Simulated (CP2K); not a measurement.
# SiPH4F (SMILES FP[SiH3]): PM6

What is the energy change on altering one bond length of SiPH4F at PM6? 

The results are computed with CP2K 2026.2.

4 further runs of the same task are left out: 4 set aside as unsound or not needed.

### 1 The structure to begin with

SiPH4F has 7 atoms, charge 0, and is taken as a singlet. SMILES: `FP[SiH3]`. The shape is that of a GFN2-xTB optimisation.

Bond lengths: F1–P2 1.645 Å, P2–Si3 2.261 Å, P2–H4 1.402 Å, Si3–H5 1.462 Å, Si3–H6 1.464 Å, Si3–H7 1.463 Å. Angles: F1–P2–Si3 97.0°, F1–P2–H4 93.3°, Si3–P2–H4 94.6°, P2–Si3–H5 105.2°, P2–Si3–H6 112.6°, P2–Si3–H7 107.2°, H5–Si3–H6 110.5°, H5–Si3–H7 111.3°, H6–Si3–H7 110.0°.

### 2 Energy and gradient at PM6

run.inp reads:

```
&FORCE_EVAL
    METHOD QUICKSTEP
    &DFT
        &QS
            METHOD PM6
            EPS_DEFAULT 1.0E-10
            &SE
                &COULOMB
                    CUTOFF [angstrom] 50
                    RC_RANGE [angstrom] 0
                &END
                &EXCHANGE
                    CUTOFF [angstrom] 50
                    RC_RANGE [angstrom] 0
                &END
            &END
        &END
        # isolated system
        &POISSON
            PERIODIC NONE
            POISSON_SOLVER ANALYTIC
        &END
        &SCF
            SCF_GUESS ATOMIC
            EPS_SCF 1.0E-07
            MAX_SCF 150
            ADDED_MOS 4
            &DIAGONALIZATION
                ALGORITHM STANDARD
            &END
            &MIXING
                METHOD DIRECT_P_MIXING
                ALPHA 0.4
            &END
        &END
        &PRINT
            &MOMENTS
                PERIODIC F
                REFERENCE COM
                MAX_MOMENT 1
            &END
            &MO ON
                ENERGIES T
                OCCUPATION_NUMBERS T
                NDIGITS 6
                &EACH
                    QS_SCF 0
                &END
                ADD_LAST NUMERIC
            &END
            &HIRSHFELD OFF
            &END
        &END
    &END
    &SUBSYS
        &CELL
            ABC 11.1 11.2 10.8
            PERIODIC NONE
        &END
        &COORD
            F      5.039890     4.002810     6.795340
            P      5.353220     4.272680     5.203670
            Si     5.791760     6.483790     5.380240
            H      3.999890     4.451010     4.884050
            H      5.822440     6.978680     4.004660
            H      4.778720     7.197190     6.159890
            H      7.100110     6.614590     6.020770
        &END
    &END
    # extra output
    &PRINT
        &FORCES ON
        &END
    &END
&END

&GLOBAL
    PROJECT run
    RUN_TYPE ENERGY_FORCE
    PRINT_LEVEL MEDIUM
&END
```

On the command line:

```sh
$ OMP_NUM_THREADS=1 cp2k.psmp -i run.inp -o run.out
```

What it wrote:

```text
CP2K| version string:                                       CP2K version 2026.2
[...]
 GLOBAL| Method name                                                        CP2K
[...]
 GLOBAL| Run type                                                   ENERGY_FORCE
[...]
                             - Atoms:                                          7
[...]
                             - Spherical basis functions:                     26
[...]
 Number of electrons:                                                         20
[...]
     1 P_Mix/Diag. 0.40E+00    0.0     0.86928484       -23.7793786975 -2.38E+01
[...]
    24 DIIS/Diag.  0.55E-07    0.0     0.00000009       -27.4146319701 -7.82E-14
  *** SCF run converged in    24 steps ***
  Core-core repulsion energy [eV]:                            803.75484696655667
  Core Hamiltonian energy [eV]:                             -1207.12746389602376
  Two-electron integral energy [eV]:                         -685.23491379242023
  Electronic energy [eV]:                                   -1549.74492079223387
  Total energy [eV]:                                         -745.99007382567720
  Atomic reference energy [eV]:                               739.07544986831329
  Heat of formation [kcal/mol]:                              -159.45502914197689
[...]
 SE_DIPOLE| Moment [Debye]          0.74077014      -1.97608660       1.16888373
 SE_DIPOLE| Derivative [a.u.]       0.00000000       0.00000000       0.00000000
 ENERGY| Total FORCE_EVAL ( QS ) energy [hartree]            -27.414631970139187
 FORCES| Atomic forces [hartree/bohr]
 FORCES|   Atom     x               y               z               |f|
 FORCES|      1  9.48819927E-03 -5.55278034E-03 -1.17999415E-02   1.61275514E-02
 FORCES|      2  3.56005605E-02  8.69101421E-02  4.10881593E-02   1.02513460E-01
 FORCES|      3 -9.78429459E-03 -8.85113173E-02 -8.34863416E-03   8.94409605E-02
 FORCES|      4 -3.72669380E-02 -1.86498091E-03 -1.93319315E-02   4.20241168E-02
 FORCES|      5 -4.06390301E-05  3.69978968E-03 -9.43829135E-03   1.01376249E-02
 FORCES|      6 -6.36637334E-03  2.77612144E-03  4.03364499E-03   8.03167801E-03
 FORCES|      7  8.36948519E-03  2.54302531E-03  3.79699431E-03   9.53584951E-03
 FORCES| Sum    -2.77555756E-17  2.77555756E-17  1.38777878E-17
 FORCES| Total atomic force                                       4.16333634E-17
[...]
```

Wall time 0.3 s (1 thread of Arm Neoverse V1, shared host).

### 3 The distorted shape, same level

mol.inp reads:

```
&GLOBAL
    PROJECT_NAME mol
    RUN_TYPE ENERGY_FORCE
    PRINT_LEVEL MEDIUM
&END GLOBAL

&FORCE_EVAL
    METHOD QUICKSTEP
    &DFT
        CHARGE 0
        MULTIPLICITY 1
        &QS
            METHOD PM6
            EPS_DEFAULT 1.0E-10
            &SE
                &COULOMB
                    CUTOFF [angstrom] 50
                    RC_RANGE [angstrom] 0
                &END COULOMB
                &EXCHANGE
                    CUTOFF [angstrom] 50
                    RC_RANGE [angstrom] 0
                &END EXCHANGE
            &END SE
        &END QS
        &POISSON
            PERIODIC NONE
            POISSON_SOLVER ANALYTIC
        &END POISSON
        &SCF
            SCF_GUESS ATOMIC
            EPS_SCF 1.0E-07
            MAX_SCF 150
            ADDED_MOS 4
            &DIAGONALIZATION
                ALGORITHM STANDARD
            &END DIAGONALIZATION
            &MIXING
                METHOD DIRECT_P_MIXING
                ALPHA 0.4
            &END MIXING
        &END SCF
        &PRINT
            &MOMENTS
                PERIODIC F
                REFERENCE COM
                MAX_MOMENT 1
            &END MOMENTS
            &MO ON
                ENERGIES T
                OCCUPATION_NUMBERS T
                NDIGITS 6
                &EACH
                    QS_SCF 0
                &END EACH
                ADD_LAST NUMERIC
            &END MO
            &HIRSHFELD OFF
            &END HIRSHFELD
        &END PRINT
    &END DFT
    &SUBSYS
        &CELL
            ABC [angstrom] 11.1 11 10.8
            PERIODIC NONE
        &END CELL
        &COORD
            F      5.061814     4.013354     6.804168
            P      5.375144     4.283224     5.212498
            Si     5.769836     6.273246     5.371412
            H      4.021814     4.461554     4.892878
            H      5.800515     6.768136     3.995833
            H      4.756796     6.986646     6.151062
            H      7.078186     6.404046     6.011942
        &END COORD
    &END SUBSYS
    &PRINT
        &FORCES ON
        &END FORCES
    &END PRINT
&END FORCE_EVAL
```

On the command line:

```sh
$ OMP_NUM_THREADS=1 cp2k.psmp mol.inp > mol.out
```

What it wrote:

```text
CP2K| version string:                                       CP2K version 2026.2
[...]
 GLOBAL| Method name                                                        CP2K
[...]
 GLOBAL| Run type                                                   ENERGY_FORCE
[...]
                             - Atoms:                                          7
[...]
                             - Spherical basis functions:                     26
[...]
 Number of electrons:                                                         20
[...]
     1 P_Mix/Diag. 0.40E+00    0.0     0.85726294       -23.7033793264 -2.37E+01
[...]
    24 DIIS/Diag.  0.59E-07    0.0     0.00000008       -27.4267169753 -8.53E-14
  *** SCF run converged in    24 steps ***
  Core-core repulsion energy [eV]:                            825.16902399559649
  Core Hamiltonian energy [eV]:                             -1208.30271378402244
  Two-electron integral energy [eV]:                         -726.37046750318291
  Electronic energy [eV]:                                   -1571.48794753561401
  Total energy [eV]:                                         -746.31892354001729
  Atomic reference energy [eV]:                               739.07544986831329
  Heat of formation [kcal/mol]:                              -167.03848430985929
[...]
 SE_DIPOLE| Moment [Debye]          0.87768687      -1.51841981       1.14342783
 SE_DIPOLE| Derivative [a.u.]       0.00000000       0.00000000       0.00000000
 ENERGY| Total FORCE_EVAL ( QS ) energy [hartree]            -27.426716975300042
 FORCES| Atomic forces [hartree/bohr]
 FORCES|   Atom     x               y               z               |f|
 FORCES|      1  8.76469270E-03 -9.97737477E-03 -7.05665880E-03   1.50387592E-02
 FORCES|      2  1.41053336E-02 -2.28651130E-02  3.05963577E-02   4.07174524E-02
 FORCES|      3  1.48295441E-02  2.23834110E-02  2.73496068E-04   2.68515785E-02
 FORCES|      4 -4.14065871E-02 -4.27516318E-03 -2.15637855E-02   4.68804791E-02
 FORCES|      5  9.97708622E-05  4.54247687E-03 -1.02255726E-02   1.11895659E-02
 FORCES|      6 -5.26999150E-03  5.36144104E-03  3.94817571E-03   8.49152236E-03
 FORCES|      7  8.87723729E-03  4.83032201E-03  4.02798739E-03   1.08794317E-02
 FORCES| Sum    -1.87350135E-16 -5.62050406E-16 -3.40005801E-16
 FORCES| Total atomic force                                       6.83084678E-16
[...]
```

Run time: 0.28 s. Hardware: 1 thread of Arm Neoverse V1, shared host.

### 4 Results

Level: PM6.

| quantity | value |
| --- | --- |
| first shape: total energy | -27.41463 Eh |
| first shape: dipole moment | 2.41 D |
| first shape: HOMO energy | -9.73 eV |
| first shape: LUMO energy | -0.11 eV |
| first shape: HOMO–LUMO gap | 9.62 eV |
| first shape: heat of formation at this unrelaxed shape | -159.5 kcal/mol |
| first shape: largest force on an atom | 5.271 eV/Å |
| distorted shape: total energy | -27.42672 Eh |
| distorted shape: dipole moment | 2.09 D |
| distorted shape: HOMO energy | -9.76 eV |
| distorted shape: LUMO energy | -0.43 eV |
| distorted shape: HOMO–LUMO gap | 9.33 eV |
| distorted shape: heat of formation at this unrelaxed shape | -167.0 kcal/mol |
| distorted shape: largest force on an atom | 2.411 eV/Å |
| energy change with the P2–Si3 bond shortened from 2.261 to 2.035 Å | -0.329 eV |

**Reading.** With the P2–Si3 bond shortened from 2.261 to 2.035 Å the energy falls by 0.33 eV (7.6 kcal/mol). The first shape isn't relaxed at this level, so the change isn't measured from a minimum. The largest force (first shape) is 5.27 eV/Å: the shape isn't a stationary point for this species at this level.
